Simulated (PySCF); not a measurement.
A run for PySCF: R-HF/3-21G on PH3 (SMILES P), a point of a bond scan (R = 1.703 Å).

```python
from pyscf import gto, scf, dft, mp
from pyscf.data.elements import chemcore

mol = gto.M(
    atom='''
    P    -0.00103210    0.00010287    0.12823017
    H    -0.57688928    1.30543424   -0.80076963
    H     1.19074613   -0.12373938   -0.63150938
    H    -0.69435148   -0.96568273   -0.64600679
    ''',
    basis='3-21g',
    charge=0, spin=0, verbose=3, max_memory=1800)
mf = scf.RHF(mol)
mf.conv_tol = 1e-8
mf.max_cycle = 100
mf.kernel()
if not mf.converged:
    mf = mf.newton().run(mf.mo_coeff, mf.mo_occ)
```

The log:

```
converged SCF energy = -340.685090213367
```

The run converged.

Cost: very roughly 0.10 core-seconds.
